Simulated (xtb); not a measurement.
# C4H6S (SMILES C#CC(C)S): GFN2-xTB

What is the vertical electron affinity of C4H6S at GFN2-xTB? 

Program for the calculation: xtb 6.7.1.

3 further runs of the same task are left out: 3 set aside as unsound or not needed.

### 1 Starting point

The species is C4H6S (11 atoms), meant as a singlet with charge 0. As SMILES, `C#CC(C)S`. The coordinates come from a GFN2-xTB relaxation. This is one conformer, not always the lowest.

Bond lengths: C1–C2 1.197 Å, C2–C3 1.442 Å, C3–C4 1.522 Å, C3–S5 1.863 Å, C1–H6 1.049 Å, C3–H7 1.095 Å, C4–H8 1.088 Å, C4–H9 1.088 Å, C4–H10 1.088 Å, S5–H11 1.331 Å. Some angles: C1–C2–C3 177.4°, C2–C3–C4 112.0°, C2–C3–S5 109.2°, C4–C3–S5 108.2°, C2–C1–H6 178.9°, C2–C3–H7 110.2°, C4–C3–H7 110.8°, S5–C3–H7 106.1°, C3–C4–H8 110.1°, C3–C4–H9 109.9°.

### 2 Energy and gradient at GFN2-xTB

Contents of .CHRG:

```
0
```

Contents of .UHF:

```
0
```

Contents of struc.tmol:

```
$coord
     -1.774830776249      3.920879352419     -0.289449350509  c
     -0.666638684984      1.954222477259     -0.444444687251  c
      0.561437631626     -0.469559147447     -0.650613807447  c
      1.466276294620     -1.442125594747      1.900648741626  c
     -1.709200587940     -2.809909363751     -1.980130622428  s
     -2.711549118964      5.661260421415     -0.148494678873  h
      2.130722897299     -0.363469922811     -1.994927177984  h
     -0.117276403294     -1.592321027132      3.203180267547  h
      2.855243893481     -0.147020692496      2.690573158981  h
      2.323626140101     -3.297931135436      1.684180614050  h
     -2.357792388434     -1.414025367274     -3.970522457712  h
$end
```

On the command line:

```bash
$ xtb --json --grad -- struc.tmol | tee xtb.out
```

Standard output:

```text
* xtb version 6.7.1
[...]
          :  # basis functions                  32          :
[...]
          :  # electrons                        28          :
[...]
          :  Hamiltonian                  GFN2-xTB          :
[...]
          :  net charge                          0          :
          :  unpaired electrons                  0          :
[...]
   *** convergence criteria satisfied after 11 iterations ***
[...]
         ::                     SUMMARY                     ::
         :::::::::::::::::::::::::::::::::::::::::::::::::::::
         :: total energy             -14.787470414402 Eh    ::
         :: gradient norm              0.000501545362 Eh/a0 ::
         :: HOMO-LUMO gap              4.080482521158 eV    ::
         ::.................................................::
         :: SCC energy               -15.044135233798 Eh    ::
         :: -> isotropic ES            0.006231450070 Eh    ::
         :: -> anisotropic ES          0.001273755382 Eh    ::
         :: -> anisotropic XC          0.015432060831 Eh    ::
         :: -> dispersion             -0.006634754617 Eh    ::
         :: repulsion energy           0.256664819396 Eh    ::
         :: add. restraining           0.000000000000 Eh    ::
         :: total charge              -0.000000000000 e     ::
         :::::::::::::::::::::::::::::::::::::::::::::::::::::
[...]
        14        2.0000           -0.3700418             -10.0694 (HOMO)
        15                         -0.2200869              -5.9889 (LUMO)
[...]
     #   Z          covCN         q      C6AA      α(0)
     1   6 c        1.909    -0.100    33.859     9.397
     2   6 c        2.026    -0.026    31.703     9.094
     3   6 c        3.843     0.065    19.469     6.277
     4   6 c        3.796    -0.096    22.345     6.731
     5  16 s        1.984    -0.281   153.209    20.833
     6   1 h        0.928     0.081     1.969     2.194
     7   1 h        0.924     0.053     2.281     2.362
     8   1 h        0.925     0.053     2.282     2.363
     9   1 h        0.925     0.045     2.381     2.413
    10   1 h        0.925     0.050     2.314     2.379
    11   1 h        0.923     0.156     1.351     1.818
[...]
molecular dipole:
                 x           y           z       tot (Debye)
 q only:        0.336       0.418       0.011
   full:        0.416       0.671      -0.038       2.008
molecular quadrupole (traceless):
[...]
          | TOTAL ENERGY              -14.787470414402 Eh   |
          | GRADIENT NORM               0.000501545362 Eh/α |
          | HOMO-LUMO GAP               4.080482521158 eV   |
           -------------------------------------------------
[...]
```

Standard error:

```text
normal termination of xtb
```

Run time: 0.071 s. Hardware: 1 thread of Intel Xeon Platinum 8259CL at 2.50GHz (Skylake/Cascade Lake), shared host.

### 3 The doublet anion at the same level

Contents of mol.json:

```json
{"schema_name": "qcschema_molecule", "schema_version": 2, "symbols": ["C", "C", "C", "C", "S", "H", "H", "H", "H", "H", "H"], "geometry": [-1.77483078, 3.92087935, -0.28944935, -0.66663868, 1.95422248, -0.44444469, 0.56143763, -0.46955915, -0.65061381, 1.46627629, -1.44212559, 1.90064874, -1.70920059, -2.80990936, -1.98013062, -2.71154912, 5.66126042, -0.14849468, 2.1307229, -0.36346992, -1.99492718, -0.1172764, -1.59232103, 3.20318027, 2.85524389, -0.14702069, 2.69057316, 2.32362614, -3.29793114, 1.68418061, -2.35779239, -1.41402537, -3.97052246], "molecular_charge": -1, "molecular_multiplicity": 2}
```

On the command line:

```bash
$ xtb --pop --grad --gfn 2 -- mol.json > mol.out
```

Standard output:

```text
* xtb version 6.7.1
[...]
          :  # basis functions                  32          :
[...]
          :  # electrons                        29          :
[...]
          :  Hamiltonian                  GFN2-xTB          :
[...]
          :  net charge                         -1          :
          :  unpaired electrons                  0          :
[...]
   *** convergence criteria satisfied after 12 iterations ***
[...]
         ::                     SUMMARY                     ::
         :::::::::::::::::::::::::::::::::::::::::::::::::::::
         :: total energy             -14.898985990233 Eh    ::
         :: gradient norm              0.143326774883 Eh/a0 ::
         :: HOMO-LUMO gap              1.257884988151 eV    ::
         ::.................................................::
         :: SCC energy               -15.155650809010 Eh    ::
         :: -> isotropic ES            0.116681193956 Eh    ::
         :: -> anisotropic ES          0.007129650527 Eh    ::
         :: -> anisotropic XC          0.010435456832 Eh    ::
         :: -> dispersion             -0.007706298852 Eh    ::
         :: repulsion energy           0.256664818777 Eh    ::
         :: add. restraining           0.000000000000 Eh    ::
         :: total charge              -1.000000000000 e     ::
         :::::::::::::::::::::::::::::::::::::::::::::::::::::
[...]
        15        1.0000           -0.0030679              -0.0835 (HOMO)
        16                          0.0431585               1.1744 (LUMO)
[...]
     #   Z          covCN         q      C6AA      α(0)
     1   6 C        1.909    -0.193    36.699     9.784
     2   6 C        2.026    -0.081    33.206     9.307
     3   6 C        3.843     0.054    19.635     6.303
     4   6 C        3.796    -0.057    21.596     6.617
     5  16 S        1.984    -0.736   175.797    22.316
     6   1 H        0.928    -0.023     3.486     2.919
     7   1 H        0.924    -0.039     3.822     3.057
     8   1 H        0.925     0.010     2.895     2.661
     9   1 H        0.925    -0.021     3.456     2.907
    10   1 H        0.925     0.003     3.003     2.710
    11   1 H        0.923     0.081     1.964     2.192
[...]
molecular dipole:
                 x           y           z       tot (Debye)
 q only:        1.335       0.959       1.143
   full:        1.732       1.711       1.277       6.987
molecular quadrupole (traceless):
[...]
          | TOTAL ENERGY              -14.898985990233 Eh   |
          | GRADIENT NORM               0.143326774883 Eh/α |
          | HOMO-LUMO GAP               1.257884988151 eV   |
           -------------------------------------------------
[...]
```

Standard error:

```text
normal termination of xtb
```

It took 0.051 s on 1 thread of Intel Xeon Platinum 8259CL at 2.50GHz (Skylake/Cascade Lake), shared host.

### 4 Results

Level: GFN2-xTB.

| quantity | value |
| --- | --- |
| singlet C4H6S: total energy | -14.78747 Eh |
| singlet C4H6S: dipole moment | 2.01 D |
| singlet C4H6S: HOMO energy | -10.07 eV |
| singlet C4H6S: LUMO energy | -5.99 eV |
| singlet C4H6S: HOMO–LUMO gap | 4.08 eV |
| singlet C4H6S: dispersion energy | -17.42 kJ/mol |
| singlet C4H6S: largest force on an atom | 0.017 eV/Å |
| singlet C4H6S: mean polarisability (D4 model) | 65.9 bohr³ |
| doublet anion: total energy | -14.89899 Eh |
| doublet anion: HOMO energy (partly filled) | -0.08 eV |
| doublet anion: LUMO energy | 1.17 eV |
| doublet anion: dispersion energy | -20.23 kJ/mol |
| doublet anion: largest force on an atom | 4.908 eV/Å |
| doublet anion: mean polarisability (D4 model) | 70.8 bohr³ |
| vertical electron affinity (to the doublet anion) | 3.034 eV |

In words: At fixed nuclei the extra electron is bound by 3.03 eV (70 kcal/mol). A minimal valence basis can't be trusted even for the sign of an electron affinity. xTB total energies overstate such differences by several eV unless an empirical shift is taken off; none is applied here. Mulliken charges (singlet C4H6S) run from -0.28 on S5 to +0.16 on H11.
